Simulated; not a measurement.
One geometry of C₂H₂S₂, SMILES `S=C1CS1`, several functionals.

```yaml
crystal:
  periodic: [false, false, false]
  atoms:
    - {symbol: S, position_ang: [-0.464369, -2.239972, 0.251558]}
    - {symbol: C, position_ang: [-0.393356, -0.677775, -0.056623]}
    - {symbol: C, position_ang: [0.399790, 0.538248, 0.063434]}
    - {symbol: S, position_ang: [-1.237041, 0.644796, -0.758410]}
    - {symbol: H, position_ang: [1.263897, 0.657516, -0.583442]}
    - {symbol: H, position_ang: [0.473279, 1.013188, 1.037282]}
basis:
  gaussian: {orbitals: def2-TZVPP}
hamiltonian: {xc: {name: BLYP}, dispersion: d4}
output: {orbitals: {seedname: orbitals}}
```

```sh
$ dft run in.yaml --threads 2 --pin off --events-out ev --progress --plain --max-ram 4352MiB
```

It prints (some lines left out):

```
Functional definition: BLYP
1046 factors; their error is unknown
mean field evaluation 1: about -23762.4988 eV, gradient 7.8e1 eV
mean field evaluation 2: about -23698.5637 eV, gradient 1.6e2 eV
mean field evaluation 4: about -23775.5137 eV, gradient 2.2e1 eV
mean field evaluation 8: about -23776.7447 eV, gradient 1.8e-1 eV
mean field evaluation 16: about -23776.7251 eV, gradient 2.3e-4 eV
mean field -23776.72512121 eV, -873.7785317615 hartree, gradient 5.9e-5 eV, S^2 0.000000; 0 other end points of the search recorded, 0 dependent functions left out
reference -23776.72541784 eV, -873.7785426623 hartree; 23, 23 occupied and 151, 151 virtual orbitals, 1046 factors
Total energy: -23777.08124515 eV, -873.7916190747 hartree
```

Hardware: 2 threads of an Arm Neoverse V2 on a shared host. Wall time 1.8 s, peak host memory 0.19 GiB.

The same input with `hamiltonian: {xc: pbe0, dispersion: d4}` (abridged; 2.4 s):

```
Functional definition: PBE0
mean field evaluation 16: about -23767.4135 eV, gradient 8.0e-5 eV
mean field -23767.41348126 eV, -873.4363353049 hartree, gradient 8.0e-5 eV, S^2 0.000000
Total energy: -23767.54587229 eV, -873.4412005855 hartree
```

With the line `hamiltonian: {xc: {name: B97M-V}}` (abridged; 7 s):

```
Functional definition: B97M-V
mean field evaluation 16: about -23772.1378 eV, gradient 9.1e-5 eV
mean field -23772.13778792 eV, -873.6099503724 hartree, gradient 2.0e-5 eV, S^2 0.000000
Total energy: -23772.13783539 eV, -873.6099521167 hartree
```

The same input with `hamiltonian: {xc: pbe, dispersion: d4}` and forces (abridged; 2 s):

```
Functional definition: PBE
mean field evaluation 16: about -23765.7417 eV, gradient 8.6e-3 eV
mean field -23765.74171078 eV, -873.3748988728 hartree, gradient 2.4e-5 eV, S^2 0.000000
Total energy: -23765.89983155 eV, -873.3807097040 hartree
Atom 0 force    -0.029727    -0.586393     0.114168 eV/Å
Atom 1 force     0.085972    -0.041360     0.051075 eV/Å
Atom 2 force     0.218898     0.085093     0.088019 eV/Å
Atom 3 force    -0.503754     0.380716    -0.329321 eV/Å
Atom 4 force     0.194843     0.044737    -0.127147 eV/Å
Atom 5 force     0.033767     0.117206     0.203205 eV/Å
Dipole moment:     0.204612     0.438126     0.003668 e Å
```

The same input with `hamiltonian: {xc: lda}` (abridged; 1.1 s):

```
Functional definition: SPW92
mean field evaluation 16: about -23683.8195 eV, gradient 1.7e-4 eV
mean field -23683.81949428 eV, -870.3643129452 hartree, gradient 7.5e-5 eV, S^2 0.000000
Total energy: -23683.81952335 eV, -870.3643140136 hartree
```

The same input with `hamiltonian: {xc: {name: BHLYP}, dispersion: d4}` (abridged; 2.5 s):

```
Functional definition: BHLYP
mean field evaluation 16: about -23775.7795 eV, gradient 1.0e-4 eV
mean field -23775.77945243 eV, -873.7437790748 hartree, gradient 4.9e-5 eV, S^2 0.000000
Total energy: -23775.98344182 eV, -873.7512755465 hartree
```
